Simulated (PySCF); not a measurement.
Deuteron quadrupole couplings in `Cc1[nH]ncp1`

Compound: C3H5N2P.
Numbering: `[CH3:1][c:2]1[nH:3][n:4][cH:5][p:6]1` (hydrogens: H7, H8, H9 on C1; H10 on N3; H11 on C5)

Geometry (GFN2-xTB, Å), atoms numbered from 1 in this order:
```
atom  x, y, z in Å
C1    -1.7384   -0.1751   -0.0951
C2    -0.2507   -0.2127   -0.0843
N3     0.4440    0.8773    0.3025
N4     1.7625    0.7904    0.3002
C5     2.1260   -0.3984   -0.0962
P6     0.8205   -1.5087   -0.5025
H7    -2.1288   -0.1051    0.9214
H8    -2.0991    0.6869   -0.6572
H9    -2.1293   -1.0799   -0.5520
H10    0.0225    1.7511    0.5884
H11    3.1761   -0.6232   -0.1511
```

Level: PBE0/pcSseg-1 (PySCF, non-relativistic); Q(2H) = 0.00286 b; rigid geometry, the same for H and D, with no vibrational averaging.

Task: Rank these positions by the coupling χzz of a deuteron there, largest first.
A. H9 (methyl hydrogen)
B. H7 (methyl hydrogen)
C. H11 (aromatic hydrogen)
D. H10 (N–H hydrogen)

Result: D (262 kHz), C (227 kHz), A (210 kHz), B (206 kHz).

Task: Give the electric field gradient Vzz (the principal value of largest size), its asymmetry and the 2H coupling at each hydrogen.

Result: 
```tsv
atom	bonded to	bond length (Å)	Vzz (au)	η	χzz (kHz)
H7	C1	1.091	0.3068	0.02	206
H8	C1	1.090	0.3078	0.03	207
H9	C1	1.086	0.3129	0.04	210
H10	N3	1.011	0.3893	0.16	262
H11	C5	1.075	0.3379	0.06	227
```

Task: Average by the element that carries the hydrogen.

Result: on C: 213 kHz over 4 positions, mean bond length 1.086 Å; on N: 262 kHz over 1 position, mean bond length 1.011 Å.

Task: Give the 2H NMR doublet splittings at H9 for a magnetic field along the z, y and x axes of the gradient: 3χ/2, 3χ(1 + η)/4, 3χ(1 − η)/4.

Result: With |χ| = 210.2 kHz and η = 0.036: 315, 163 and 152 kHz, to first order and without motion.

Isolated species at its GFN2-xTB geometry, gas phase. GFN2-xTB bond lengths can be off by several hundredths of an ångström, more for odd bonds, and the gradients follow them. These gradients aren't converged with respect to the basis.

Timing: the PBE0/pcSseg-1 NMR shielding run behind this (11 atoms in its input) took 23 s of wall time on one thread of Arm Neoverse N1, with a peak memory of 0.63 GiB. The host was shared, so the time is rough.
